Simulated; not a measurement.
**Elastic constant C11 of anti-La2O3-type Mg3Sb2 at several levels of theory**

No measured value is used here.

```
level (code)     value (GPa)  cell (Å³/atom)
---------------  -----------  --------------
LDA            81.3           24.94
PBE             [?]           26.60
PBEsol         76.4           25.76
r²SCAN         81.8           26.18
```

Fill in the missing entries.


- PBE, value (GPa): 72.2

Each level is taken at its own relaxed cell. Cutoffs differ between the levels. The program's density-functional and Hartree–Fock values are scalar-relativistic unless marked +SOC, with PAW data made under PBE.
